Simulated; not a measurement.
**Rock-salt MgSe**

Calculation: LDA (PAW).

Run with plane-wave cutoff 520 eV, 10×10×10 k mesh, Fermi–Dirac smearing 0.01 eV, scalar-relativistic PAW data made under PBE.

Cell (relaxed at this level):

```cif
data_MgSe
_chemical_formula_sum 'Mg1 Se1'
_space_group_name_H-M_alt 'P 1'
_space_group_IT_number 1
_cell_length_a 3.81218
_cell_length_b 3.81218
_cell_length_c 3.81218
_cell_angle_alpha 60.000
_cell_angle_beta 60.000
_cell_angle_gamma 60.000
loop_
_space_group_symop_operation_xyz
  'x, y, z'
loop_
_atom_site_label
_atom_site_type_symbol
_atom_site_fract_x
_atom_site_fract_y
_atom_site_fract_z
_atom_site_occupancy
Mg1 Mg 0.00000 0.00000 0.00000 1
Se1 Se 0.50000 0.50000 0.50000 1
```

| Quantity | Result |
|---|---|
| bulk modulus B0 | 69.1 GPa |
| band gap | 1.72 eV (indirect) |
| smallest direct gap on the k points sampled | 2.60 eV |
| width of the whole s-p valence band | 13.18 eV |
| pressure derivative B′ of the bulk modulus | 4.1 |

Spin–orbit coupling is not included.

Computed values are for the static lattice.

The result took around 22 core-seconds (rough).
